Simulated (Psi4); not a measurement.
**BCl (SMILES [B]Cl) at wB97M-V/cc-pCVDZ (sweep point 2)**

What is the vertical electron affinity of BCl at wB97M-V/cc-pCVDZ (sweep point 2)? 

The calculation is run with Psi4 1.11.

## 1. The molecule

BCl has 2 atoms, charge 0, and is taken as a singlet. As SMILES, `[B]Cl`. Geometry: relaxed at PBE0-D4/def2-TZVP.

Bond lengths: B1–Cl2 1.718 Å.

## 2. A single-point energy at wB97M-V/cc-pCVDZ (sweep point 2)

calc.dat

```
memory 1.6 GB

molecule {
  0 1
  B      0.00000000     0.00000000    -0.13163832
  Cl     0.00000000     0.00000000     3.11462770
  units au
  symmetry c1
}

set globals {
  basis cc-pCVDZ
  puream true
  scf_type pk
  dft_radial_points 99
  dft_spherical_points 590
}

energy('wb97m-v')
```

Run with:

```bash
$ psi4 -i calc.dat -o calc.out -n 1
```

calc.out:

```text
[...]
  Running in c1 symmetry.
[...]
  Nuclear repulsion =   26.183929313346905
[...]
  Multiplicity = 1
[...]
  Nalpha       = 11
  Nbeta        = 11
[...]
    Number of basis functions: 45
[...]
   @RKS iter   1:  -484.95359694310480   -4.08275e-01   4.38845e-03 ADIIS/DIIS
[...]
   @RKS iter   8:  -484.96295728372928   -3.80948e-09   2.47874e-07 DIIS
[...]
    Orbital Energies [Eh]
    ---------------------
    Doubly Occupied:
       1A   -101.909439     2A     -9.685908     3A     -7.385732
       4A     -7.382568     5A     -7.382568     6A     -7.009349
       7A     -1.005854     8A     -0.610387     9A     -0.485280
      10A     -0.485280    11A     -0.351554
[...]
  @RKS Final Energy:  -484.96295728372928
   => Energetics <=
    Nuclear Repulsion Energy =             26.1839293133469049
    One-Electron Energy =                -719.5105854255754139
    Two-Electron Energy =                 232.8860363530976088
    DFT Exchange-Correlation Energy =     -24.6147690306389393
    Empirical Dispersion Energy =           0.0000000000000000
    VV10 Nonlocal Energy =                  0.0924315060405603
    Total Energy =                       -484.9629572837292812
[...]
 Multipole Moments:
 ------------------------------------------------------------------------------------
     Multipole            Electronic (a.u.)      Nuclear  (a.u.)        Total (a.u.)
 ------------------------------------------------------------------------------------
 L = 1.  Multiply by 2.5417464519 to convert [e a0] to [Debye]
 Dipole X            :          0.0000000            0.0000000            0.0000000
 Dipole Y            :         -0.0000000            0.0000000           -0.0000000
 Dipole Z            :         -0.2922956            0.8694190            0.5771234
 Magnitude           :                                                    0.5771234
[...]
```

It took 8.4 s on 1 thread of Intel Xeon Platinum 8488C (Sapphire Rapids), shared host; peak memory 0.6 GiB.

## 3. The doublet anion, same level

input.dat

```
memory 1.6 GB

molecule m {
  -1 2
  B      0.00000000     0.00000000    -0.13163832
  Cl     0.00000000     0.00000000     3.11462770
  units bohr
  symmetry c1
}

set basis cc-pCVDZ
set reference uks
set puream true
set scf_type pk
set dft_radial_points 99
set dft_spherical_points 590
set maxiter 100

energy("wb97m-v")
```

Run with:

```bash
$ psi4 -n 1 input.dat output.dat
```

output.dat:

```text
[...]
  Running in c1 symmetry.
[...]
  Nuclear repulsion =   26.183929313346905
[...]
  Multiplicity = 2
[...]
  Nalpha       = 12
  Nbeta        = 11
[...]
    Number of basis functions: 45
[...]
   @UKS iter   1:  -484.86435901274371   -3.19037e-01   7.11599e-03 DIIS/ADIIS
[...]
   @UKS iter   8:  -484.92579935083307   -4.56965e-08   7.53734e-07 DIIS
[...]
   @S^2 Observed:                7.511611553E-01
[...]
    Orbital Energies [Eh]
    ---------------------
    Alpha Occupied:
       1A   -101.635101     2A     -9.411756     3A     -7.111552
       4A     -7.109277     5A     -7.108315     6A     -6.666226
       7A     -0.734818     8A     -0.341410     9A     -0.230261
      10A     -0.227166    11A     -0.075531    12A      0.054994
    Alpha Virtual:
      13A      0.281694    14A      0.409531    15A      0.561405
      16A      0.610877    17A      0.626024    18A      0.670303
      19A      0.808140    20A      0.859011    21A      0.859073
      22A      0.929953    23A      0.935609    24A      0.954686
      25A      0.955512    26A      1.129414    27A      1.130366
[...]
  @UKS Final Energy:  -484.92579935083307
   => Energetics <=
    Nuclear Repulsion Energy =             26.1839293133469049
    One-Electron Energy =                -725.5885996996682934
    Two-Electron Energy =                 239.1181646550095365
    DFT Exchange-Correlation Energy =     -24.7345289347062334
    Empirical Dispersion Energy =           0.0000000000000000
    VV10 Nonlocal Energy =                  0.0952353151850582
    Total Energy =                       -484.9257993508330742
[...]
 Multipole Moments:
 ------------------------------------------------------------------------------------
     Multipole            Electronic (a.u.)      Nuclear  (a.u.)        Total (a.u.)
 ------------------------------------------------------------------------------------
 L = 1.  Multiply by 2.5417464519 to convert [e a0] to [Debye]
 Dipole X            :          0.0000000            0.0000000            0.0000000
 Dipole Y            :          0.0000000            0.0000000            0.0000000
 Dipole Z            :          1.4613865            0.8694190            2.3308055
 Magnitude           :                                                    2.3308055
[...]
```

It took 9.3 s on 1 thread of Intel Xeon Platinum 8488C (Sapphire Rapids), shared host; peak memory 0.6 GiB.

## 4. Outcome

At wB97M-V/cc-pCVDZ (sweep point 2):

| quantity | value |
| --- | --- |
| singlet BCl: total energy | -484.96296 Eh |
| singlet BCl: dipole moment | 1.47 D |
| singlet BCl: HOMO energy | -9.57 eV |
| singlet BCl: LUMO energy | 0.52 eV |
| singlet BCl: HOMO–LUMO gap | 10.09 eV |
| doublet anion: total energy | -484.92580 Eh |
| doublet anion: HOMO energy (highest over α and β) | 1.50 eV |
| doublet anion: LUMO energy (lowest over α and β) | 7.67 eV |
| doublet anion: ⟨S²⟩ | 0.751 |
| vertical electron affinity (to the doublet anion) | -1.011 eV |

In words: The anion lies 1.01 eV (98 kJ/mol) above the neutral: the electron isn't bound at this level, and such a value depends on the basis. Without diffuse functions anions come out too high. The HOMO (doublet anion) lies at positive energy, 1.50 eV; only total energies tell whether the electron is bound.
